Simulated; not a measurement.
Born–Oppenheimer molecular dynamics of BH₄NO (7 atoms, charge 0, multiplicity 1). It goes on from the last frame of an earlier run, with new velocities.

These are results of an electronic-structure code, RKS PBE-D4/STO-3G, not measurements.

| Property | Result |
| --- | --- |
| ensemble | NVE (Milne-controlled integrator) |
| time step | 1 fs |
| steps asked | 150 |
| starting velocities drawn for | 500 K |
| masses | H 10 u |
| seed | 825680 |

First frame:

```xyz
7
Properties=species:S:1:pos:R:3
B 0.032 -0.019 0.011
O -0.009 0.077 1.387
H -0.944 0.443 1.697
H 1.094 -0.191 -0.415
N -1.152 0.005 -0.849
H -2.078 0.312 -0.529
H -1.177 -0.185 -1.878
```

Task: What does the run give?

Result: The run went to its last step.

```json
{
  "steps done": "150",
  "time covered": "150 fs",
  "mean temperature over the second half": "383 K",
  "spread of the potential energy over the second half": "9.9 meV per atom",
  "mean potential energy of the second half above the start": "10.7 meV per atom"
}
```

The conserved energy stayed within 0.032 meV per atom of its start (net change -0.016 meV per atom), so the integration is sound. A run of 0.15 ps of so small a system gives no equilibrium averages. Limits of this set-up: minimal basis.

Task: What happens to the structure?

Result: The same pairs are bonded in the first frame and the last. Pairs count as bonded within 1.25 times the sum of covalent radii (0.12 Å more for H–H). This is one draw of velocities; another would differ in detail.

Task: How do temperature and energy run in time?

Result: 
```json
{"time (fs)": "0", "T (K)": "500", "potential energy less start (eV)": "0.000", "conserved less start (meV/atom)": "0.00"}
{"time (fs)": "7", "T (K)": "283", "potential energy less start (eV)": "0.140", "conserved less start (meV/atom)": "-0.01"}
{"time (fs)": "14", "T (K)": "345", "potential energy less start (eV)": "0.100", "conserved less start (meV/atom)": "-0.02"}
{"time (fs)": "21", "T (K)": "384", "potential energy less start (eV)": "0.075", "conserved less start (meV/atom)": "-0.02"}
{"time (fs)": "28", "T (K)": "335", "potential energy less start (eV)": "0.107", "conserved less start (meV/atom)": "-0.02"}
{"time (fs)": "35", "T (K)": "403", "potential energy less start (eV)": "0.063", "conserved less start (meV/atom)": "-0.02"}
{"time (fs)": "42", "T (K)": "291", "potential energy less start (eV)": "0.135", "conserved less start (meV/atom)": "-0.02"}
{"time (fs)": "49", "T (K)": "296", "potential energy less start (eV)": "0.132", "conserved less start (meV/atom)": "-0.02"}
{"time (fs)": "56", "T (K)": "367", "potential energy less start (eV)": "0.086", "conserved less start (meV/atom)": "-0.01"}
{"time (fs)": "63", "T (K)": "396", "potential energy less start (eV)": "0.067", "conserved less start (meV/atom)": "-0.02"}
{"time (fs)": "70", "T (K)": "399", "potential energy less start (eV)": "0.065", "conserved less start (meV/atom)": "-0.02"}
{"time (fs)": "77", "T (K)": "494", "potential energy less start (eV)": "0.004", "conserved less start (meV/atom)": "-0.01"}
{"time (fs)": "84", "T (K)": "556", "potential energy less start (eV)": "-0.037", "conserved less start (meV/atom)": "-0.02"}
{"time (fs)": "91", "T (K)": "385", "potential energy less start (eV)": "0.074", "conserved less start (meV/atom)": "-0.02"}
{"time (fs)": "98", "T (K)": "401", "potential energy less start (eV)": "0.064", "conserved less start (meV/atom)": "-0.01"}
{"time (fs)": "105", "T (K)": "443", "potential energy less start (eV)": "0.037", "conserved less start (meV/atom)": "-0.01"}
{"time (fs)": "112", "T (K)": "233", "potential energy less start (eV)": "0.172", "conserved less start (meV/atom)": "-0.02"}
{"time (fs)": "119", "T (K)": "206", "potential energy less start (eV)": "0.190", "conserved less start (meV/atom)": "-0.01"}
{"time (fs)": "126", "T (K)": "264", "potential energy less start (eV)": "0.152", "conserved less start (meV/atom)": "-0.01"}
{"time (fs)": "133", "T (K)": "416", "potential energy less start (eV)": "0.054", "conserved less start (meV/atom)": "-0.02"}
{"time (fs)": "140", "T (K)": "365", "potential energy less start (eV)": "0.087", "conserved less start (meV/atom)": "-0.02"}
{"time (fs)": "147", "T (K)": "502", "potential energy less start (eV)": "-0.002", "conserved less start (meV/atom)": "-0.01"}
```

Run time: 110 s on 1 thread of Arm Neoverse V1, with other jobs on the host, peak memory 0.075 GiB.
